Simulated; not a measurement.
Cubic ReO3 was calculated with PBE (PAW).

Settings: plane-wave cutoff 520 eV, 14×14×14 k mesh, Fermi–Dirac smearing 0.05 eV, no spin polarisation, scalar-relativistic PAW data made under PBE.

Pressure at four volumes; x = ln(V/13.447 Å³). One pressure is withheld.

| V (Å³/atom) | x | P (GPa) |
|---|---|---|
| 12.640 | -0.0619 | 17.25 |
| 13.447 | 0.0000 | -0.01 |
| 13.985 | 0.0392 | -8.67 |
| 14.254 | 0.0583 | ? |

Question: Pass a parabola P(x) through the three rows shown, estimate the bulk modulus and its pressure derivative near zero pressure, and predict the withheld pressure.

Answer: Slopes between the rows: (-0.01 − (17.25))/(0.0000 − (-0.0619)) = -278.84 and (-8.67 − (-0.01))/(0.0392 − (0.0000)) = -220.92 GPa. Their difference over the span 0.1011 is c = 57.92/0.1011 = 572.9 GPa, so P(x) = 17.25 + (-278.84)(x − (-0.0619)) + 572.9 (x − (-0.0619))(x − (0.0000)). At the middle row B = −dP/dx = −[-278.84 + 572.9 × 0.0619] = 243.4 GPa, and B′ = dB/dP = 2c/B = 4.7. At x = 0.0583 the parabola gives -12.25 GPa; the run gives -12.31 GPa. The Birch–Murnaghan fit to the energies at all volumes has B0 = 242 GPa and B′ = 4.6.

Spin–orbit coupling is not included.
